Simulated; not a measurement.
The input, for the program:

```yaml
crystal:
  periodic: [false, false, false]
  atoms:
    - {symbol: B, position_ang: [0.000000, -0.301882, 0.000000]}
    - {symbol: H, position_ang: [0.000000, 1.618969, -2.371329]}
    - {symbol: H, position_ang: [0.000000, 1.618969, 2.371329]}
basis:
  gaussian: {orbitals: "6-31++G**"}
total_charge: -1
magnetization: {spin_polarized: true, initial_magnetization: 0}
hamiltonian: {xc: {name: SPW92}}
```

```sh
$ dft run in.yaml --threads 1 --pin off --events-out ev --progress --plain --max-ram 2393MiB
```

The program prints:

```
301 factors; their error is unknown
mean field evaluation 1: about -685.4674 eV, gradient 1.6e1 eV
mean field evaluation 2: about -628.4326 eV, gradient 6.0e1 eV
mean field evaluation 4: about -660.3274 eV, gradient 4.3e1 eV
mean field evaluation 8: about -691.6067 eV, gradient 2.3e-2 eV
mean field evaluation 16: about -691.6116 eV, gradient 5.9e-1 eV
mean field evaluation 32: about -687.2163 eV, gradient 1.5e1 eV
mean field evaluation 64: about -691.0383 eV, gradient 4.4e-6 eV
mean field evaluation 96: about -685.3810 eV, gradient 1.6e1 eV
mean field evaluation 128: about -686.3906 eV, gradient 7.1e0 eV
mean field evaluation 160: about -691.6252 eV, gradient 1.1e-5 eV
mean field -691.62519277 eV, -25.4167570340 hartree, gradient 1.1e-5 eV, S^2 0.363179; 15 other end points of the search recorded, 0 dependent functions left out
reference -691.62523141 eV, -25.4167584539 hartree; 4, 4 occupied and 27, 27 virtual orbitals, 301 factors
Total energy: -691.62523141 eV, -25.4167584539 hartree
```

Ran on 1 thread of Arm Neoverse V1, shared host: 1.4 s wall, 0.15 GiB peak host memory.
